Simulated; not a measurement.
# HClF (doublet): trial inputs and their diagnosis at distance Cl1–H2 along a hydrogen transfer = 1.454 Å

2 inputs are run for HClF (doublet) as typed; the log has to tell whether the result can be used and what must change.

Method: the settings change from run to run; program: unnamed code, Gaussian basis.

## 1. The system

The geometry derives from fragments relaxed apart (PBE0/def2-TZVP) and kept rigid, so it is no stationary point. A hydrogen atom is moved between rigid fragments.

3 atoms, charge 0, spin multiplicity 2.

Atoms are counted from 1 here; the program's logs count them from 0.

Bond lengths: Cl1–H2 1.454 Å.

Coordinates:

| atom | x (Å) | y (Å) | z (Å) |
| --- | --- | --- | --- |
| Cl1 | 0.0000 | 0.0000 | -1.4153 |
| H2 | 0.0000 | 0.0000 | 0.0387 |
| F3 | 0.0000 | 0.0000 | 1.3767 |

## 2. Try 1

Input file in.yaml:

```yaml
crystal:
  periodic: [false, false, false]
  atoms:
    - {symbol: Cl, position_ang: [0.000000, 0.000000, -1.415333]}
    - {symbol: H, position_ang: [0.000000, 0.000000, 0.038667]}
    - {symbol: F, position_ang: [0.000000, 0.000000, 1.376667]}
basis:
  gaussian: {orbitals: cc-pVDZ}
magnetization: {spin_polarized: true, initial_magnetization: 2}
correlation: {method: bccd_t, electrons: outside_noble_gas}
```

Command:

```console
$ dft run in.yaml --threads 1 --pin off --events-out ev --progress --plain --max-ram 2393MiB
```

Log:

```text
Error: a molecule whose nuclei and cores have a total charge of 27 cannot have a net charge of 0 together with 2 unpaired electrons
```

Run time: 0.03 s. Hardware: 1 thread of Arm Neoverse V1, shared host.

What is wrong: The run was refused. The number of unpaired electrons doesn't fit the electron count. Fix: make charge and initial_magnetization agree.

## 3. Try 2

Input file in.yaml:

```yaml
crystal:
  periodic: [false, false, false]
  atoms:
    - {symbol: Cl, position_ang: [0.000000, 0.000000, -1.415333]}
    - {symbol: H, position_ang: [0.000000, 0.000000, 0.038667]}
    - {symbol: F, position_ang: [0.000000, 0.000000, 1.376667]}
basis:
  gaussian: {orbitals: def2-SVP, point_charges: [{charge: 1.00, position_ang: [3.705, -0.989, 0.798]}]}
magnetization: {spin_polarized: false, initial_magnetization: 1}
correlation: {method: sc_nevpt2, electrons: valence, active_space: {window: {electrons: 3, orbitals: 3}, states: [{multiplicity: 2, weights: [1, 1]}], root: 5}}
```

Launched as before.

Log:

```text
Error: the active space averages no state 5, counted from zero
```

It took 0.03 s on 1 thread of Arm Neoverse V1, shared host.

Diagnosis: The run was refused. The root asked for lies beyond the states averaged. Fix: average more states or name a lower root.

## 4. Summary

| try | level | ended | cause | time |
| --- | --- | --- | --- | --- |
| 1 | BCCD(T) on UHF/cc-pVDZ | refused | the number of unpaired electrons doesn't fit the electron count | 0.03 s |
| 2 | NEVPT2(3,3)/def2-SVP | refused | the root asked for lies beyond the states averaged | 0.03 s |

2 refused.
